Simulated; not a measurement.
LuBrO:
```cif
data_Br2Lu2O2
_chemical_formula_sum 'Lu2 Br2 O2'
_space_group_name_H-M_alt 'P4/nmm :1'
_space_group_IT_number 129
_space_group_name_Hall 'P 4ab 2ab -1ab'
_cell_length_a 3.75757
_cell_length_b 3.75757
_cell_length_c 8.29155
_cell_angle_alpha 90.000
_cell_angle_beta 90.000
_cell_angle_gamma 90.000
loop_
_space_group_symop_operation_xyz
  'x, y, z'
  '-y+1/2, x+1/2, z'
  '-x, -y, z'
  'y+1/2, -x+1/2, z'
  'x+1/2, -y+1/2, -z'
  '-y, -x, -z'
  '-x+1/2, y+1/2, -z'
  'y, x, -z'
  '-x+1/2, -y+1/2, -z'
  'y, -x, -z'
  'x+1/2, y+1/2, -z'
  '-y, x, -z'
  '-x, y, z'
  'y+1/2, x+1/2, z'
  'x, -y, z'
  '-y+1/2, -x+1/2, z'
loop_
_atom_site_label
_atom_site_type_symbol
_atom_site_symmetry_multiplicity
_atom_site_Wyckoff_symbol
_atom_site_fract_x
_atom_site_fract_y
_atom_site_fract_z
_atom_site_occupancy
Lu1 Lu 2 c 0.00000 0.50000 0.36529 1
Br1 Br 2 c 0.50000 0.00000 0.16734 1
O1 O 2 b 0.50000 0.50000 0.50000 1
```

Relaxed with PBE+D3(BJ).

Task: Decompose the optical modes at the zone centre into irreducible representations, and say which are infrared and Raman allowed.

Result: Point group 4/mmm: Γ_opt = 2A1g + 2A2u + B1g + 3Eg + 2Eu. Infrared: A2u, Eu. Raman: A1g, B1g, Eg.

Task: Assign frequencies (DFPT, the unnamed program at the PBE+D3(BJ) level (PAW); without the LO–TO term).

Result: Eu 59, Eg 68, Eg 109, A1g 126, A2u 127, A1g 185, Eu 380, B1g 386, A2u 523, Eg 564 cm⁻¹.

Subscripts of B labels follow the axes of the standard setting.

A phase with this formula and space group has been measured at room temperature (as given in COD 2214421: Acta Crystallographica Section E 63, i156 (2007)). Symmetry was held in the PBE+D3(BJ) relaxation; of distortions, only those at the zone centre were tested. Spin–orbit coupling is left out wherever it is not named.

Potentials: the later of the program's two PAW sets.
